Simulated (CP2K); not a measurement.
# SiO (SMILES O=[Si]): BLYP-D3(BJ)/DZVP-MOLOPT-SR-GTH (core potential)

Aim: the vertical singlet–triplet gap of SiO at BLYP-D3(BJ)/DZVP-MOLOPT-SR-GTH (core potential), from 2 runs. 

Program for the calculation: CP2K 2026.2.

3 further runs of the same task are left out: 1 that didn't finish, 2 set aside as unsound or not needed.

**1. Starting point**

SiO: 2 atoms, total charge 0, spin state singlet. As SMILES, `O=[Si]`. Geometry: relaxed at PBE0-D4/def2-TZVP.

Bond lengths: O1–Si2 1.509 Å.

**2. The energy at BLYP-D3(BJ)/DZVP-MOLOPT-SR-GTH (core potential)**

molecule.xyz

```xyz
2

O     -0.640700     0.231500    -0.324000
Si     0.640700    -0.231500     0.324000
```

molecule.inp

```
&GLOBAL
  PROJECT_NAME molecule
  RUN_TYPE ENERGY
  PRINT_LEVEL MEDIUM
&END GLOBAL
&FORCE_EVAL
  METHOD QUICKSTEP
  &DFT
    BASIS_SET_FILE_NAME BASIS_MOLOPT
    POTENTIAL_FILE_NAME GTH_POTENTIALS
    &QS
      METHOD GPW
      EPS_DEFAULT 1.0E-10
    &END QS
    &MGRID
      CUTOFF 400
      REL_CUTOFF 50
      NGRIDS 4
    &END MGRID
    &POISSON
      PERIODIC NONE
      POISSON_SOLVER MULTIPOLE
    &END POISSON
    &SCF
      SCF_GUESS ATOMIC
      EPS_SCF 1.0E-06
      MAX_SCF 30
      &OT
        MINIMIZER CG
        PRECONDITIONER FULL_ALL
      &END OT
      &OUTER_SCF
        EPS_SCF 1.0E-06
        MAX_SCF 5
      &END OUTER_SCF
    &END SCF
    &XC
      &XC_FUNCTIONAL BLYP
      &END XC_FUNCTIONAL
      &VDW_POTENTIAL
        POTENTIAL_TYPE PAIR_POTENTIAL
        &PAIR_POTENTIAL
          TYPE DFTD3(BJ)
          PARAMETER_FILE_NAME dftd3.dat
          REFERENCE_FUNCTIONAL BLYP
          R_CUTOFF 15
        &END PAIR_POTENTIAL
      &END VDW_POTENTIAL
    &END XC
    &PRINT
      &MOMENTS
        PERIODIC F
        REFERENCE COM
        MAX_MOMENT 1
      &END MOMENTS
      &MO_CUBES
        NLUMO 5
        NHOMO -1
        WRITE_CUBE F
      &END MO_CUBES
      &HIRSHFELD OFF
      &END HIRSHFELD
    &END PRINT
  &END DFT
  &SUBSYS
    &CELL
      ABC 8.3 7.5 7.6
      PERIODIC NONE
    &END CELL
    &TOPOLOGY
      COORD_FILE_NAME molecule.xyz
      COORD_FILE_FORMAT XYZ
      &CENTER_COORDINATES
      &END CENTER_COORDINATES
    &END TOPOLOGY
    &KIND O
      BASIS_SET DZVP-MOLOPT-SR-GTH-q6
      POTENTIAL GTH-BLYP-q6
    &END KIND
    &KIND Si
      BASIS_SET DZVP-MOLOPT-SR-GTH-q4
      POTENTIAL GTH-BLYP-q4
    &END KIND
  &END SUBSYS
&END FORCE_EVAL
```

The run is started by

```
$ OMP_NUM_THREADS=1 cp2k.psmp -i molecule.inp > molecule.out 2>&1
```

What it wrote:

```text
CP2K| version string:                                       CP2K version 2026.2
[...]
 GLOBAL| Method name                                                        CP2K
[...]
 GLOBAL| Run type                                                         ENERGY
[...]
 DFT| Spin restricted Kohn-Sham (RKS) calculation                            RKS
 DFT| Multiplicity                                                             1
[...]
 DFT| Charge                                                                   0
[...]
 FUNCTIONAL| BECKE88:
 FUNCTIONAL| LYP:
[...]
 QS| Method:                                                                 GPW
[...]
 QS| Density cutoff [a.u.]:                                                200.0
[...]
 QS| Relative density cutoff [a.u.]:                                        25.0
[...]
                             - Atoms:                                          2
[...]
                             - Spherical basis functions:                     26
[...]
 Number of electrons:                                                         10
[...]
     1 OT CG       0.15E+00    0.4     0.18627338       -19.5707229586 -1.96E+01
[...]
    17 OT CG       0.95E-01    0.4     0.00000067       -19.8982683433 -7.35E-12
  *** SCF run converged in    17 steps ***
[...]
  Overlap energy of the core charge distribution:               0.00000012027614
  Self energy of the core charge distribution:                -51.97766072468961
  Core Hamiltonian energy:                                     14.01462292449814
  Hartree energy:                                              22.65632112077073
  Exchange-correlation energy:                                 -4.59000802799157
  Dispersion energy:                                           -0.00154375620165
  Total energy:                                               -19.89826834333781
[...]
                     Mulliken Population Analysis
 #  Atom  Element  Kind  Atomic population                           Net charge
       1     O        1          6.454348                             -0.454348
       2     Si       2          3.545652                              0.454348
 # Total charge                             10.000000                  0.000000
[...]
  Dipole moment [Debye]
    X=  0.2728722E+01 Y= -0.9918853E+00 Z=  0.1386834E+01  Total=      3.2176186
[...]
 HOMO - LUMO gap [eV] :    4.572750
 ENERGY| Total FORCE_EVAL ( QS ) energy [hartree]            -19.898268343337808
[...]
```

Wall time 12 s (1 thread of Arm Neoverse V1, shared host); peak memory 0.47 GiB.

**3. The triplet at the same level**

job.inp

```
&global
    project job
    run_type ENERGY
    print_level MEDIUM
&end global

&force_eval
    method QS
    &dft
        basis_set_file_name BASIS_MOLOPT
        potential_file_name GTH_POTENTIALS
        multiplicity 3
        spin_polarized T
        &qs
            method GPW
            eps_default 1.0E-10
        &end qs
        &mgrid
            cutoff 400
            rel_cutoff 50
            ngrids 4
        &end mgrid
        &poisson
            periodic NONE
            poisson_solver MULTIPOLE
        &end poisson
        &scf
            scf_guess ATOMIC
            eps_scf 1.0E-06
            max_scf 40
            &ot
                minimizer DIIS
                preconditioner FULL_ALL
            &end ot
            &outer_scf
                eps_scf 1.0E-06
                max_scf 5
            &end outer_scf
        &end scf
        &xc
            &xc_functional BLYP
            &end xc_functional
            &vdw_potential
                potential_type PAIR_POTENTIAL
                &pair_potential
                    type DFTD3(BJ)
                    parameter_file_name dftd3.dat
                    reference_functional BLYP
                    r_cutoff 15
                &end pair_potential
            &end vdw_potential
        &end xc
        &print
            &moments
                periodic F
                reference COM
                max_moment 1
            &end moments
            &mo_cubes
                nlumo 1
                nhomo -1
                write_cube F
            &end mo_cubes
            &hirshfeld OFF
            &end hirshfeld
        &end print
    &end dft
    &subsys
        &cell
            abc 8.3 7.5 7.6
            periodic NONE
        &end cell
        &coord
            O     -0.640700     0.231500    -0.324000
            Si     0.640700    -0.231500     0.324000
        &end coord
        &topology
            &center_coordinates
            &end center_coordinates
        &end topology
        &kind O
            basis_set DZVP-MOLOPT-SR-GTH-q6
            potential GTH-BLYP-q6
        &end kind
        &kind Si
            basis_set DZVP-MOLOPT-SR-GTH-q4
            potential GTH-BLYP-q4
        &end kind
    &end subsys
&end force_eval
```

The run is started by

```
$ OMP_NUM_THREADS=1 cp2k.psmp -i job.inp -o job.out
```

What it wrote:

```text
CP2K| version string:                                       CP2K version 2026.2
[...]
 GLOBAL| Method name                                                        CP2K
[...]
 GLOBAL| Run type                                                         ENERGY
[...]
 DFT| Spin unrestricted (spin-polarized) Kohn-Sham calculation               UKS
 DFT| Multiplicity                                                             3
[...]
 DFT| Charge                                                                   0
[...]
 FUNCTIONAL| BECKE88:
 FUNCTIONAL| LYP:
[...]
 QS| Method:                                                                 GPW
[...]
 QS| Density cutoff [a.u.]:                                                200.0
[...]
 QS| Relative density cutoff [a.u.]:                                        25.0
[...]
                             - Atoms:                                          2
[...]
                             - Spherical basis functions:                     26
[...]
 Number of electrons:                                                          6
[...]
     1 OT DIIS     0.15E+00    0.8     0.09700507       -19.3754228223 -1.94E+01
[...]
    32 OT DIIS     0.15E+00    0.8     0.00000057       -19.7565103748 -2.50E-10
  *** SCF run converged in    32 steps ***
[...]
  Overlap energy of the core charge distribution:               0.00000012027614
  Self energy of the core charge distribution:                -51.97766072468961
  Core Hamiltonian energy:                                     14.05209306144725
  Hartree energy:                                              22.75850123893353
  Exchange-correlation energy:                                 -4.58790031457356
  Dispersion energy:                                           -0.00154375620165
  Total energy:                                               -19.75651037480789
[...]
                     Mulliken Population Analysis
 #  Atom  Element  Kind  Atomic population (alpha,beta) Net charge  Spin moment
       1     O        1         3.428133     2.924017    -0.352150     0.504117
       2     Si       2         2.571867     1.075983     0.352150     1.495883
 # Total charge and spin        6.000000     4.000000     0.000000     2.000000
[...]
  Dipole moment [Debye]
    X=  0.2184846E+01 Y= -0.7950357E+00 Z=  0.1115477E+01  Total=      2.5787443
[...]
 HOMO - LUMO gap [eV] :    1.242838
 ENERGY| Total FORCE_EVAL ( QS ) energy [hartree]            -19.756510374807892
[...]
```

It took 92 s on 1 thread of Arm Neoverse V1, shared host; peak memory 0.58 GiB.

**4. What came out**

At BLYP-D3(BJ)/DZVP-MOLOPT-SR-GTH (core potential):

```
                                        quantity         value
                           singlet: total energy  -19.89827 Eh
                          singlet: dipole moment        3.22 D
                            singlet: HOMO energy      -6.86 eV
                            singlet: LUMO energy      -2.28 eV
                          singlet: HOMO–LUMO gap       4.57 eV
                      singlet: dispersion energy  -4.05 kJ/mol
                           triplet: total energy  -19.75651 Eh
                          triplet: dipole moment        2.58 D
     triplet: HOMO energy (highest over α and β)      -3.34 eV
                      triplet: dispersion energy  -4.05 kJ/mol
                                   triplet: ⟨S²⟩         2.005
vertical energy of the triplet above the singlet      3.857 eV
```

What this shows: At this shape the triplet lies 3.86 eV (372 kJ/mol) above the singlet.
